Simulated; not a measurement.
Input:

Input:
```yaml
crystal:
  periodic: [false, false, false]
  atoms:
    - {symbol: Si, position_ang: [0.01469707, 0.01483450, 0.02116548]}
    - {symbol: H, position_ang: [-0.00292596, -1.28422189, 0.03323980]}
    - {symbol: H, position_ang: [0.03232026, 1.31388758, 0.00908678]}
basis:
  gaussian:
    orbitals: def2-TZVP
hamiltonian:
  xc: b3lyp
  dispersion: d3bj
total_charge: -1
magnetization: {spin_polarized: true, initial_magnetization: 1}
relax: {f_tol: 0.002, max_steps: 150}
```

Question: What final total energy does it print?

Answer: -290.67831 Eh (B3LYP-D3(BJ)/def2-TZVP). The basis has 49 functions.
